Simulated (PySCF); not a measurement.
# Calibrating a computed gas-phase basicity (−ΔG)

These are calculated values, ωB97X-D3(BJ)/def2-TZVP in PySCF (grid level 2) at geometries from PBE0-D3(BJ)/def2-SVP. ωB97X-D3(BJ) is ωB97X-V with D3(BJ) in place of VV10. Thermal corrections: PBE0-D3(BJ)/def2-SVP frequencies, unscaled, ideal gas at 298.15 K and 1 bar, quasi-RRHO entropy.

```json
{"molecule": "formic acid, `O=CO` (CH2O2)", "computed / kJ/mol": "722", "measured / kJ/mol": "710"}
{"molecule": "1-propanol, `CCCO` (C3H8O)", "computed / kJ/mol": "761", "measured / kJ/mol": "?"}
{"molecule": "tert-butanol, `CC(C)(C)O` (C4H10O)", "computed / kJ/mol": "794", "measured / kJ/mol": "772"}
{"molecule": "acetone, `CC(C)=O` (C3H6O)", "computed / kJ/mol": "797", "measured / kJ/mol": "782"}
{"molecule": "`C=CC(C)=O` (C4H6O)", "computed / kJ/mol": "815", "measured / kJ/mol": "803"}
{"molecule": "ethyl vinyl ether, `C=COCC` (C4H8O)", "computed / kJ/mol": "852", "measured / kJ/mol": "840"}
```

Question: Fit a straight line to the complete rows and predict the measured value of `CCCO` (C3H8O).

Answer: measured = -16.1 + 1.002·computed (5 points, rms 4 kJ/mol, correlation 0.996). At 761 this gives 746 kJ/mol; the measured value is 756 kJ/mol, so the fit is off by 10.

Measured values: NIST Chemistry WebBook, evaluated or the median of agreeing entries.

(1-propanol) Run with `OMP_NUM_THREADS=1 python redox_run.py task.json out` on 1 thread of Arm Neoverse V2, a shared host. Structures, frequencies and single points: 4.7 min of wall time.
